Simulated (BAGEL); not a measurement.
# HF/STO-3G (density fitting with cc-pvqz-jkfit) run of C4H5NS (5-methylthiazole)

Aim: the vertical ionisation energy of C4H5NS (5-methylthiazole) at HF/STO-3G (density fitting with cc-pvqz-jkfit), from 2 runs. 

Program for the calculation: BAGEL 1.2.2.

## Step 1: The system as given

C4H5NS has 11 atoms, charge 0, and is taken as a singlet. As SMILES, `Cc1cncs1`. Geometry: relaxed at PBE0-D4/def2-TZVP.

Bond lengths: C1–C2 1.487 Å, C2–C3 1.363 Å, C3–N4 1.364 Å, N4–C5 1.294 Å, C2–S6 1.717 Å, C5–S6 1.718 Å, C1–H7 1.091 Å, C1–H8 1.093 Å, C1–H9 1.093 Å, C3–H10 1.083 Å, C5–H11 1.082 Å. Some angles: C1–C2–C3 128.6°, C1–C2–S6 123.2°, C3–C2–S6 108.2°, C2–C3–N4 116.8°, C3–N4–C5 110.3°, N4–C5–S6 114.8°, C2–S6–C5 89.9°, C2–C1–H7 109.5°, C2–C1–H8 111.8°, C2–C1–H9 111.8°.

## Step 2: The energy at HF/STO-3G (density fitting with cc-pvqz-jkfit)

job.json reads:

```json
{ "bagel" : [

{
  "title" : "molecule",
  "basis" : "sto-3g",
  "df_basis" : "cc-pvqz-jkfit",
  "angstrom" : true,
  "geometry" : [
    { "atom" : "C", "xyz" : [      -0.180970,      -0.409870,       1.714030 ] },
    { "atom" : "C", "xyz" : [      -0.108710,      -0.044550,       0.274300 ] },
    { "atom" : "C", "xyz" : [       0.963060,      -0.105380,      -0.565450 ] },
    { "atom" : "N", "xyz" : [       0.757530,       0.293660,      -1.853350 ] },
    { "atom" : "C", "xyz" : [      -0.470800,       0.664760,      -2.018190 ] },
    { "atom" : "S", "xyz" : [      -1.453230,       0.550650,      -0.613020 ] },
    { "atom" : "H", "xyz" : [       0.795020,      -0.763170,       2.050200 ] },
    { "atom" : "H", "xyz" : [      -0.907720,      -1.205530,       1.895450 ] },
    { "atom" : "H", "xyz" : [      -0.462600,       0.443360,       2.336040 ] },
    { "atom" : "H", "xyz" : [       1.945980,      -0.447250,      -0.265440 ] },
    { "atom" : "H", "xyz" : [      -0.877540,       1.023320,      -2.954560 ] }
  ]
},

{ "title" : "hf" },

{ "title" : "print", "file" : "orbitals.molden", "orbitals" : true }

]}
```

The run is started by

```console
$ BAGEL_NUM_THREADS=1 BAGEL job.json > job.out
```

The program printed:

```text
* using 1 threads per process

  ===============================================================
  ===============================================================

  *** Geometry ***

  { "atom" : "C", "xyz" : [     -0.341984,     -0.774542,      3.239047 ] },
  { "atom" : "C", "xyz" : [     -0.205432,     -0.084187,      0.518352 ] },
  { "atom" : "C", "xyz" : [      1.819920,     -0.199139,     -1.068546 ] },
  { "atom" : "N", "xyz" : [      1.431524,      0.554937,     -3.502324 ] },
  { "atom" : "C", "xyz" : [     -0.889683,      1.256214,     -3.813826 ] },
  { "atom" : "S", "xyz" : [     -2.746207,      1.040578,     -1.158440 ] },
  { "atom" : "H", "xyz" : [      1.502370,     -1.442182,      3.874317 ] },
  { "atom" : "H", "xyz" : [     -1.715342,     -2.278122,      3.581881 ] },
  { "atom" : "H", "xyz" : [     -0.874187,      0.837829,      4.414476 ] },
  { "atom" : "H", "xyz" : [      3.677369,     -0.845180,     -0.501609 ] },
  { "atom" : "H", "xyz" : [     -1.658310,      1.933795,     -5.583309 ] },

  Number of auxiliary basis functions:      933

  Since a DF basis is specified, we compute 2- and 3-index integrals:
    o Being stored without compression. Storage requirement is 0.011 GB

  Number of basis functions:       39
  Number of electrons      :       52

    * METHOD: MOLECULE                             0.99

  *** RHF ***

  === Nuclear Repulsion ===
   277.2357405481

      * DIIS with orbital gradients will be used.

  === RHF iteration (sto-3g) ===
      0       -599.34729733          0.01270333           0.09
      1       -599.41121247          0.00659581           0.09
      2       -599.42902386          0.00118652           0.09
      3       -599.43029947          0.00039507           0.09
      4       -599.43045537          0.00017127           0.08
      5       -599.43049968          0.00005177           0.08
      6       -599.43050246          0.00002550           0.09
      7       -599.43050300          0.00000802           0.09
      8       -599.43050310          0.00000225           0.09
      9       -599.43050311          0.00000067           0.09
     10       -599.43050311          0.00000025           0.08
     11       -599.43050311          0.00000009           0.08
     12       -599.43050311          0.00000004           0.08
     13       -599.43050311          0.00000002           0.08
     14       -599.43050311          0.00000001           0.08
    * SCF iteration converged.

    * Permanent dipole moment:
           (    0.617937,     0.009165,    -0.650087) a.u.

    * METHOD: HF                                   1.47

    * METHOD: PRINT                                0.00

  ===============================================================
```

It took 2.6 s on 1 thread of Arm Neoverse V1, shared host; peak memory 0.11 GiB.

## Step 3: The doublet cation

job.json reads:

```json
{ "bagel": [

{
  "title": "molecule",
  "basis": "sto-3g",
  "df_basis": "cc-pvqz-jkfit",
  "angstrom": true,
  "geometry": [
    { "atom": "C", "xyz": [      -0.180970,      -0.409870,       1.714030 ] },
    { "atom": "C", "xyz": [      -0.108710,      -0.044550,       0.274300 ] },
    { "atom": "C", "xyz": [       0.963060,      -0.105380,      -0.565450 ] },
    { "atom": "N", "xyz": [       0.757530,       0.293660,      -1.853350 ] },
    { "atom": "C", "xyz": [      -0.470800,       0.664760,      -2.018190 ] },
    { "atom": "S", "xyz": [      -1.453230,       0.550650,      -0.613020 ] },
    { "atom": "H", "xyz": [       0.795020,      -0.763170,       2.050200 ] },
    { "atom": "H", "xyz": [      -0.907720,      -1.205530,       1.895450 ] },
    { "atom": "H", "xyz": [      -0.462600,       0.443360,       2.336040 ] },
    { "atom": "H", "xyz": [       1.945980,      -0.447250,      -0.265440 ] },
    { "atom": "H", "xyz": [      -0.877540,       1.023320,      -2.954560 ] }
  ]
},

{
  "title": "uhf",
  "charge": 1,
  "nopen": 1
},

{
  "title": "print",
  "file": "orbitals.molden",
  "orbitals": true
}

]}
```

The run is started by

```console
$ BAGEL_NUM_THREADS=1 BAGEL job.json > job.out
```

The program printed:

```text
* using 1 threads per process

  ===============================================================
  ===============================================================

  *** Geometry ***

  { "atom" : "C", "xyz" : [     -0.341984,     -0.774542,      3.239047 ] },
  { "atom" : "C", "xyz" : [     -0.205432,     -0.084187,      0.518352 ] },
  { "atom" : "C", "xyz" : [      1.819920,     -0.199139,     -1.068546 ] },
  { "atom" : "N", "xyz" : [      1.431524,      0.554937,     -3.502324 ] },
  { "atom" : "C", "xyz" : [     -0.889683,      1.256214,     -3.813826 ] },
  { "atom" : "S", "xyz" : [     -2.746207,      1.040578,     -1.158440 ] },
  { "atom" : "H", "xyz" : [      1.502370,     -1.442182,      3.874317 ] },
  { "atom" : "H", "xyz" : [     -1.715342,     -2.278122,      3.581881 ] },
  { "atom" : "H", "xyz" : [     -0.874187,      0.837829,      4.414476 ] },
  { "atom" : "H", "xyz" : [      3.677369,     -0.845180,     -0.501609 ] },
  { "atom" : "H", "xyz" : [     -1.658310,      1.933795,     -5.583309 ] },

  Number of auxiliary basis functions:      933

  Since a DF basis is specified, we compute 2- and 3-index integrals:
    o Being stored without compression. Storage requirement is 0.011 GB

  Number of basis functions:       39
  Number of electrons      :       52

    * METHOD: MOLECULE                             0.99

  *** Open-shell HF ***

  === Nuclear Repulsion ===
   277.2357405481

      * DIIS with orbital gradients will be used.

  === UHF iteration (sto-3g) ===
      0       -599.05641359          0.03240896           0.18
      1       -599.17090943          0.01434396           0.17
      2       -599.19269982          0.00696098           0.18
      3       -599.19937888          0.00113435           0.17
      4       -599.20203209          0.00064006           0.17
      5       -599.20323926          0.00044400           0.17
      6       -599.20445616          0.00030648           0.17
      7       -599.20491722          0.00022730           0.17
      8       -599.20515253          0.00016103           0.17
      9       -599.20526401          0.00010803           0.17
     10       -599.20531890          0.00005844           0.18
     11       -599.20533573          0.00003705           0.18
     12       -599.20534281          0.00002289           0.18
     13       -599.20534707          0.00001672           0.18
     14       -599.20534892          0.00000950           0.18
     15       -599.20534929          0.00000665           0.18
     16       -599.20534948          0.00000283           0.17
     17       -599.20534950          0.00000136           0.18
     18       -599.20534950          0.00000099           0.18
     19       -599.20534950          0.00000069           0.18
     20       -599.20534950          0.00000053           0.18
     21       -599.20534950          0.00000027           0.18
     22       -599.20534950          0.00000017           0.18
     23       -599.20534950          0.00000007           0.18
     24       -599.20534950          0.00000003           0.17
     25       -599.20534950          0.00000002           0.18
     26       -599.20534950          0.00000001           0.18
    * SCF iteration converged.

    * S^2 (UHF) is 0.9288

    * Permanent dipole moment:
           (    0.174610,     0.142397,    -0.707792) a.u.

    * METHOD: UHF                                  4.93

    * METHOD: PRINT                                0.00

  ===============================================================
```

Run time: 6.3 s. Hardware: 1 thread of Arm Neoverse V1, shared host; peak memory 0.11 GiB.

## Step 4: Outcome

Level: HF/STO-3G (density fitting with cc-pvqz-jkfit).

```
                                          quantity          value
                      singlet C4H5NS: total energy  -599.43050 Eh
                     singlet C4H5NS: dipole moment         2.28 D
                       singlet C4H5NS: HOMO energy       -7.34 eV
                       singlet C4H5NS: LUMO energy        6.75 eV
                     singlet C4H5NS: HOMO–LUMO gap       14.09 eV
                      doublet cation: total energy  -599.20535 Eh
                              doublet cation: ⟨S²⟩          0.929
vertical ionisation energy (to the doublet cation)       6.127 eV
```

**Reading.** Removing an electron at fixed nuclei costs 6.13 eV (141 kcal/mol). The negative HOMO energy of the first species, 7.34 eV, lies 1.21 eV above that difference. In a minimal basis such a difference can be off by several eV, whatever the method. ⟨S²⟩ (doublet cation) is 0.93 where a pure doublet has 0.75: the reference is spin-contaminated.
